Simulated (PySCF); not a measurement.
Simulated outer-valence photoelectron spectrum of `Cc1ncno1`. Computed with EOM-IP-CCSD/aug-cc-pVDZ in PySCF, restricted Hartree–Fock reference, frozen core, non-relativistic, gas phase, PBE0-D3(BJ)/def2-SVP geometry.

Each root has a Gaussian of 0.3 eV full width with its one-hole share as area; cross sections and vibrations are left out, and the highest printed point is 100.

```csv
ionisation energy (eV),intensity
10.2,0
10.3,2
10.4,12
10.5,35
10.6,55
10.7,50
10.8,38
10.9,47
11.0,55
11.1,38
11.2,14
11.3,3
11.4,0
11.5,0
11.6,4
11.7,17
11.8,43
11.9,67
12.0,75
12.1,69
12.2,47
12.3,20
12.4,5
12.5,1
12.6,0
12.7,0
12.8,0
12.9,0
13.0,0
13.1,0
13.2,0
13.3,0
13.4,0
13.5,0
13.6,0
13.7,0
13.8,0
13.9,0
14.0,0
14.1,0
14.2,2
14.3,10
14.4,38
14.5,79
14.6,100
14.7,78
14.8,47
14.9,43
15.0,55
15.1,50
15.2,40
15.3,49
15.4,55
15.5,37
15.6,14
15.7,3
15.8,0
```

Where are the maxima, and how many lines lie under the curve?

6 maxima, at 10.6, 11.0, 12.0, 14.6, 15.0 and 15.4 eV, from 8 lines. At this width some lines have no maximum of their own.

List the lines with their holes.

```tsv
E (eV)	leading hole (HF orbital)	area	Koopmans (eV)
10.62	HOMO	0.95	10.86
10.99	HOMO-1	0.94	12.88
11.90	HOMO-2	0.94	12.89
12.12	HOMO-3	0.94	14.11
14.54	HOMO-4	0.95	15.81
14.65	HOMO-6	0.95	16.25
15.02	HOMO-5	0.94	16.14
15.39	HOMO-7	0.95	16.73
```

The widest gap, 2.42 eV, lies between 12.12 and 14.54 eV. Only orbitals with −ε under 21 eV, eight at most, were ionised, so the high end of the curve may lack lines.

On one thread, Arm Neoverse V2 (shared host), this took 9.7 min wall.
